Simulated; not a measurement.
# CH₄Si₂: an energy map over two coordinates

A grid of calculations on CH4Si2, SMILES [SiH]#C[SiH3], to see where the energy is lowest and how it rises around there.

Computed with an electronic-structure code. Level: RHF-MP2, frozen core/def2-TZVP.

**1. Starting geometry**

SMILES `[SiH]#C[SiH3]`, 7 atoms, charge 0, spin multiplicity 1.

Atoms are counted from 1 here; the program's logs count them from 0.

Bond lengths: Si1–C2 1.663 Å, Si1–H4 1.500 Å, C2–Si3 1.839 Å, Si3–H5 1.509 Å, Si3–H6 1.507 Å, Si3–H7 1.507 Å. Angles: C2–Si1–H4 130.2°, Si1–C2–Si3 156.0°, C2–Si3–H5 106.1°, C2–Si3–H6 112.9°, C2–Si3–H7 112.9°, H5–Si3–H6 108.1°, H5–Si3–H7 108.1°, H6–Si3–H7 108.5°.

Coordinates:

```tsv
atom	x (Å)	y (Å)	z (Å)
Si1	-1.7100	-1.4259	-0.3278
C2	-0.5095	-0.2752	-0.3089
Si3	0.9309	0.6382	0.3793
H4	-2.7553	-1.7180	-1.3638
H5	1.3093	1.6665	-0.6580
H6	0.6085	1.3622	1.6608
H7	2.1260	-0.2478	0.6184
```

This geometry comes from a loose relaxation at PBE in a small basis, which is not shown.

**2. Geometry optimisation**

Input file input.yaml:

```yaml
crystal:
  periodic: [false, false, false]
  atoms:
    - { symbol: Si, position_ang: [-1.710048, -1.425897, -0.32785] }
    - { symbol: C, position_ang: [-0.509478, -0.275212, -0.30891] }
    - { symbol: Si, position_ang: [0.930947, 0.638193, 0.379322] }
    - { symbol: H, position_ang: [-2.755284, -1.71801, -1.363771] }
    - { symbol: H, position_ang: [1.309308, 1.666489, -0.658026] }
    - { symbol: H, position_ang: [0.608531, 1.362203, 1.660848] }
    - { symbol: H, position_ang: [2.126044, -0.247776, 0.618387] }
basis:
  gaussian: { orbitals: def2-TZVP }
hamiltonian:
  xc: hf
output:
  forces: true
correlation:
  method: mp2
relax:
  f_tol: 0.003
  max_steps: 120
```

Command:

```
dft run input.yaml --threads 1 --pin off --max-ram 2560MiB --backend cpu --events-out ev --progress --plain --runs-dir out
```

What it wrote:

```text
Warning: RAYON_NUM_THREADS=1 ignored (pool sized by the plan → 1); use --threads N
The last accepted step is kept in <dir> (removed where the run ends without a failure and the disk answers)
Engine: dft, x86_64-unknown-linux-gnu
Functional definition: HF
  exchange = exact_x
  correlation = 0
these checks for a lower state are left out or cut short: cluster_reference
923 factors; integrals over basis functions are off by at most 2.2e-4 eV
mean field evaluation 1: about -16810.0753 eV, gradient 3.6e1 eV
mean field evaluation 2: about -16810.2931 eV, gradient 3.6e1 eV
mean field evaluation 4: about -16814.7218 eV, gradient 4.4e0 eV
mean field evaluation 8: about -16814.9125 eV, gradient 1.0e0 eV
mean field evaluation 16: about -16814.9545 eV, gradient 2.1e-6 eV
mean field -16814.95450567 eV, -617.9381804980 hartree, gradient 1.8e-6 eV, S^2 0.000000; 1 other end points of the search recorded, 0 dependent functions left out; unrestricted orbitals would lower it
11 core orbitals not correlated: weight in the atoms' cores, before any rotation towards them, 1.000 or more for the frozen orbitals, at most 0.000 for the correlated occupied ones
reference -16814.95450567 eV, -617.9381804980 hartree; 8, 8 occupied and 110, 110 virtual orbitals, 923 factors
second order -10.50023752 eV of doubles, -0.00000000 eV of singles
the calculation of the forces begins
relax step   1: F+E_penalty+E_count = -16825.45474319 eV  Δ(F+E_penalty+E_count) = +0.000e0 eV  max|allowed force component| = 1.785e0 eV/Å  Δτ_max = 0.0000 Å  (95 SCF iters, accepted)
these checks for a lower state are left out or cut short: starts, cluster_reference, orbital_swaps, neighbouring_geometries, increment
923 factors; integrals over basis functions are off by at most 2.0e-4 eV
mean field evaluation 32: about -16814.9632 eV, gradient 1.0e-2 eV
mean field -16814.96337925 eV, -617.9385065959 hartree, gradient 2.9e-6 eV, S^2 0.000000; 0 other end points of the search recorded, 0 dependent functions left out; unrestricted orbitals would lower it
11 core orbitals not correlated: weight in the atoms' cores, before any rotation towards them, 1.000 or more for the frozen orbitals, at most 0.000 for the correlated occupied ones
reference -16814.96337925 eV, -617.9385065959 hartree; 8, 8 occupied and 110, 110 virtual orbitals, 923 factors
second order -10.66778671 eV of doubles, -0.00000000 eV of singles
the calculation of the forces begins
relax step   2: F+E_penalty+E_count = -16825.63116596 eV  Δ(F+E_penalty+E_count) = -1.764e-1 eV  max|allowed force component| = 7.406e-1 eV/Å  Δτ_max = 0.1012 Å  (63 SCF iters, accepted)
these checks for a lower state are left out or cut short: starts, cluster_reference, orbital_swaps, neighbouring_geometries, increment
923 factors; integrals over basis functions are off by at most 2.1e-4 eV
mean field -16814.90676882 eV, -617.9364262011 hartree, gradient 2.6e-6 eV, S^2 0.000000; 0 other end points of the search recorded, 0 dependent functions left out; unrestricted orbitals would lower it
11 core orbitals not correlated: weight in the atoms' cores, before any rotation towards them, 1.000 or more for the frozen orbitals, at most 0.000 for the correlated occupied ones
reference -16814.90676882 eV, -617.9364262011 hartree; 8, 8 occupied and 110, 110 virtual orbitals, 923 factors
second order -10.81408986 eV of doubles, -0.00000000 eV of singles
the calculation of the forces begins
relax step   3: F+E_penalty+E_count = -16825.72085869 eV  Δ(F+E_penalty+E_count) = -8.969e-2 eV  max|allowed force component| = 7.437e-1 eV/Å  Δτ_max = 0.1944 Å  (66 SCF iters, accepted)
[... from here on, the SCF cycles and remarks between the steps are left out ...]
relax step   4: F+E_penalty+E_count = -16825.72981496 eV  Δ(F+E_penalty+E_count) = -8.956e-3 eV  max|allowed force component| = 2.163e-1 eV/Å  Δτ_max = 0.0438 Å  (67 SCF iters, accepted)
relax step   5: F+E_penalty+E_count = -16825.73697960 eV  Δ(F+E_penalty+E_count) = -7.165e-3 eV  max|allowed force component| = 2.543e-2 eV/Å  Δτ_max = 0.0288 Å  (68 SCF iters, accepted)
relax step   6: F+E_penalty+E_count = -16825.73698465 eV  Δ(F+E_penalty+E_count) = -5.051e-6 eV  max|allowed force component| = 5.672e-2 eV/Å  Δτ_max = 0.0069 Å  (68 SCF iters, accepted)
relax step   7: F+E_penalty+E_count = -16825.73709292 eV  Δ(F+E_penalty+E_count) = -1.083e-4 eV  max|allowed force component| = 5.674e-3 eV/Å  Δτ_max = 0.0022 Å  (70 SCF iters, accepted)
relax step   8: F+E_penalty+E_count = -16825.73709874 eV  Δ(F+E_penalty+E_count) = -5.823e-6 eV  max|allowed force component| = 3.360e-3 eV/Å  Δτ_max = 0.0009 Å  (69 SCF iters, accepted)
relax step   9: F+E_penalty+E_count = -16825.73712195 eV  Δ(F+E_penalty+E_count) = -2.321e-5 eV  max|allowed force component| = 8.489e-3 eV/Å  Δτ_max = 0.0061 Å  (69 SCF iters, accepted)
relax step  10: F+E_penalty+E_count = -16825.73721450 eV  Δ(F+E_penalty+E_count) = -9.255e-5 eV  max|allowed force component| = 1.371e-2 eV/Å  Δτ_max = 0.0138 Å  (69 SCF iters, accepted)
relax step  11: F+E_penalty+E_count = -16825.73942159 eV  Δ(F+E_penalty+E_count) = -2.207e-3 eV  max|allowed force component| = 1.013e-2 eV/Å  Δτ_max = 0.1117 Å  (67 SCF iters, accepted)
relax step  12: F+E_penalty+E_count = -16825.73954131 eV  Δ(F+E_penalty+E_count) = -1.197e-4 eV  max|allowed force component| = 1.652e-2 eV/Å  Δτ_max = 0.0048 Å  (71 SCF iters, accepted)
relax step  13: F+E_penalty+E_count = -16825.74063105 eV  Δ(F+E_penalty+E_count) = -1.090e-3 eV  max|allowed force component| = 4.788e-2 eV/Å  Δτ_max = 0.0646 Å  (68 SCF iters, accepted)
relax step  14: F+E_penalty+E_count = -16825.69383496 eV  Δ(F+E_penalty+E_count) = +4.680e-2 eV  max|allowed force component| = 1.425e0 eV/Å  Δτ_max = 0.1956 Å  (65 SCF iters, rejected (line search))
relax step  15: F+E_penalty+E_count = -16825.74095051 eV  Δ(F+E_penalty+E_count) = -3.195e-4 eV  max|allowed force component| = 4.000e-3 eV/Å  Δτ_max = 0.0285 Å  (69 SCF iters, accepted)
relax step  16: F+E_penalty+E_count = -16825.74091956 eV  Δ(F+E_penalty+E_count) = +3.095e-5 eV  max|allowed force component| = 7.428e-2 eV/Å  Δτ_max = 0.0371 Å  (69 SCF iters, rejected (line search))
relax step  17: F+E_penalty+E_count = -16825.74097113 eV  Δ(F+E_penalty+E_count) = -2.062e-5 eV  max|allowed force component| = 1.913e-2 eV/Å  Δτ_max = 0.0165 Å  (69 SCF iters, accepted)
relax step  18: F+E_penalty+E_count = -16825.74102757 eV  Δ(F+E_penalty+E_count) = -5.643e-5 eV  max|allowed force component| = 1.297e-2 eV/Å  Δτ_max = 0.0099 Å  (68 SCF iters, accepted)
these checks for a lower state are left out or cut short: starts, cluster_reference, orbital_swaps, neighbouring_geometries, increment
923 factors; integrals over basis functions are off by at most 2.1e-4 eV
mean field evaluation 256: about -16814.8858 eV, gradient 7.7e-4 eV
mean field -16814.88576941 eV, -617.9356544869 hartree, gradient 1.5e-6 eV, S^2 0.000000; 0 other end points of the search recorded, 0 dependent functions left out; unrestricted orbitals would lower it
11 core orbitals not correlated: weight in the atoms' cores, before any rotation towards them, 1.000 or more for the frozen orbitals, at most 0.000 for the correlated occupied ones
reference -16814.88576941 eV, -617.9356544869 hartree; 8, 8 occupied and 110, 110 virtual orbitals, 923 factors
second order -10.85528239 eV of doubles, -0.00000000 eV of singles
the calculation of the forces begins
relax step  19: F+E_penalty+E_count = -16825.74105180 eV  Δ(F+E_penalty+E_count) = -2.423e-5 eV  max|allowed force component| = 1.240e-3 eV/Å  Δτ_max = 0.0042 Å  (69 SCF iters, accepted)
these checks for a lower state are left out or cut short: cluster_reference
923 factors; integrals over basis functions are off by at most 2.1e-4 eV
mean field evaluation 288: about -16814.8858 eV, gradient 2.6e-6 eV
mean field -16814.88576941 eV, -617.9356544869 hartree, gradient 1.5e-6 eV, S^2 0.000000; 1 other end points of the search recorded, 0 dependent functions left out; unrestricted orbitals would lower it
11 core orbitals not correlated: weight in the atoms' cores, before any rotation towards them, 1.000 or more for the frozen orbitals, at most 0.000 for the correlated occupied ones
reference -16814.88576941 eV, -617.9356544869 hartree; 8, 8 occupied and 110, 110 virtual orbitals, 923 factors
second order -10.85528239 eV of doubles, -0.00000000 eV of singles
the calculation of the forces begins
Total energy: -16825.74105180 eV, -618.3345787568 hartree
Atom 0 at    -1.581352    -1.332904    -0.678654 Å, force    -0.000254    -0.000019    -0.000302 eV/Å
Atom 1 at    -0.613256    -0.099447    -0.215629 Å, force    -0.001240    -0.001108    -0.000244 eV/Å
Atom 2 at     0.933948     0.673078     0.387490 Å, force    -0.000288     0.000165    -0.000173 eV/Å
Atom 3 at    -2.822350    -1.946574    -1.160776 Å, force     0.001062     0.000725     0.000374 eV/Å
Atom 4 at     1.413225     1.657991    -0.607215 Å, force     0.000029    -0.000522     0.001027 eV/Å
Atom 5 at     0.669313     1.376064     1.662220 Å, force     0.000927     0.000000    -0.000734 eV/Å
Atom 6 at     2.000493    -0.328218     0.612565 Å, force    -0.000235     0.000760     0.000053 eV/Å
Dipole moment:    -0.319054    -0.418422    -0.153935 e Å
Checks for a lower state left out: cluster_reference
```

Run time: 66 s. Hardware: 1 thread of Intel Xeon 6975P-C (Granite Rapids), shared host; peak memory 0.29 GiB.

The steps of the relaxation: (the energy doesn't fall at every step)

```tsv
step	energy from step 1 (eV)	largest force component (eV/Å)
1	0.0000	1.7849
2	-0.1764	0.7406
3	-0.2661	0.7437
4	-0.2751	0.2163
5	-0.2822	0.0254
6	-0.2822	0.0567
7	-0.2824	0.0057
8	-0.2824	0.0034
9	-0.2824	0.0085
10	-0.2825	0.0137
11	-0.2847	0.0101
12	-0.2848	0.0165
13	-0.2859	0.0479
14	-0.2391	1.4254
15	-0.2862	0.0040
16	-0.2862	0.0743
17	-0.2862	0.0191
18	-0.2863	0.0130
19	-0.2863	0.0012
```

Close pairs (by a distance rule), those that changed most:

```tsv
bond	before (Å)	after (Å)	change (Å)
Si1–H4	1.500	1.466	-0.034
Si3–H5	1.509	1.480	-0.029
Si1–C2	1.663	1.635	-0.028
Si3–H6	1.507	1.480	-0.027
Si3–H7	1.507	1.480	-0.027
C2–Si3	1.839	1.831	-0.008
```

**3. The grid**

The axes are (1) angle Si1–C2–Si3 (carried through 180): 11 values from 137.7 to 222.3 °; (2) change of the bonds C2–Si1, C2–Si3, all alike: 11 values from −0.191 to 0.295 Å.

Nothing else is relaxed (all other coordinates rigid). Energies count from the relaxed molecule at the same level. Points are written as (first, second).

Below, 3 of the grid's runs; all are launched alike.

(Continued in part 2 of 2.)
